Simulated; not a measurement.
## Energy of fcc Be (model structure) less that of hcp Be, by level of theory

No measured value is used here.

| level (code) | value (meV/atom) |
|---|---|
| LDA | ? |
| PBE | 81 |
| PBE-D3(BJ) | ? |
| PBE-D4 | 81 |
| r²SCAN | 86 |
| HSE06 | 105 |
| PBE0 | 106 |

### Question
Fill in the missing entries.

### Answer

- LDA, value (meV/atom): 77
- PBE-D3(BJ), value (meV/atom): 79

HSE06, PBE0: hybrids on metals are sensitive to the k mesh and can open a false gap. Values are at the level's own relaxed cell; PBE0 at the r²SCAN cell. The program's density-functional and Hartree–Fock values are scalar-relativistic unless marked +SOC, with PAW data made under PBE.

A model structure was made by putting elements into a prototype or built by hand; it is no filed structure, need not be a known phase, and can be a saddle point held by its symmetry.
